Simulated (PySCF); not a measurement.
Zinc-blende AlP was calculated with PBE0 (PySCF, GTH pseudopotentials, Gaussian basis, DZ basis).

The same calculation (at the measured cell, 20.380 Å³/atom) with different numerical settings:

```
run  k mesh  gap on the mesh (eV)  total energy (eV/atom)
---  ------  --------------------  ----------------------
1     2×2×2                 3.207               -117.6793
2     3×3×3                 3.773               -118.3205
3     4×4×4                 3.021               -118.4323
```

In the column total energy (eV/atom) the first row differs from the last by +0.7530 and the next to last by +0.1118.

All meshes are centred on Γ. The 3×3×3 mesh misses the X point, where the other two meshes have their lowest empty level, so its larger gap comes from the choice of k-points and is no real opening of the gap.

The last row is no converged limit: other settings stay fixed.
